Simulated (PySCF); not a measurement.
The scaffold formyl-X carries different groups X. All species are isolated molecules in the gas phase. One relaxed conformer stands for each flexible species; it need not be the lowest. Strings in code marks are SMILES.

The numbers are results of PySCF with B3LYP-D3(BJ)/def2-TZVP, not measurements. B3LYP has the VWN-RPA correlation part, as in Gaussian. Delta-SCF ions had no search for a lower state. Excitations are Tamm–Dancoff values on a coarser integration grid. The basis has no diffuse functions, so Rydberg states are missing or too high.

```
species                                            S1 oscillator strength  S1 excitation (TDA) (eV)  vertical ionisation energy (Delta-SCF) (eV)  S1–T1 gap (TDA) (eV)  HOMO (eV)
-------------------------------------------------  ----------------------  ------------------------  -------------------------------------------  --------------------  ---------
X = ethyl (`CCC=O` (C–C–C–O torsion 124°))                            ___                      4.29                                         9.89                  0.63        ___
X = isopropyl (`CC(C)C=O` (C–C–C–O torsion 119°))                     ___                      4.28                                         9.67                  0.62        ___
X = hydroxy (`O=CO` (O–C–O–H torsion 0°))                           0.001                       ___                                        11.44                  0.57      -8.33
X = methoxy                                                         0.002                      5.87                                        11.00                  0.57        ___
X = borono                                                          0.000                       ___                                        10.07                  0.73      -7.24
X = carbamoyl                                                       0.000                      3.21                                         9.95                   ___      -7.38
X = cyclopropyl                                                     0.000                       ___                                         9.68                   ___      -7.13
X = thioformyl (`O=CC=S` (O–C–C–S torsion 180°))                    0.000                      1.77                                         9.62                  0.55      -7.10
```

Problem. Some entries are withheld; supply them.

Solution. 
- X = ethyl (`CCC=O` (C–C–C–O torsion 124°)), S1 oscillator strength: 0.000
- X = ethyl (`CCC=O` (C–C–C–O torsion 124°)), HOMO (eV): -7.17
- X = isopropyl (`CC(C)C=O` (C–C–C–O torsion 119°)), S1 oscillator strength: 0.000
- X = isopropyl (`CC(C)C=O` (C–C–C–O torsion 119°)), HOMO (eV): -7.08
- X = hydroxy (`O=CO` (O–C–O–H torsion 0°)), S1 excitation (TDA) (eV): 5.88
- X = methoxy, HOMO (eV): -8.09
- X = borono, S1 excitation (TDA) (eV): 3.23
- X = carbamoyl, S1–T1 gap (TDA) (eV): 0.56
- X = cyclopropyl, S1 excitation (TDA) (eV): 4.44
- X = cyclopropyl, S1–T1 gap (TDA) (eV): 0.60
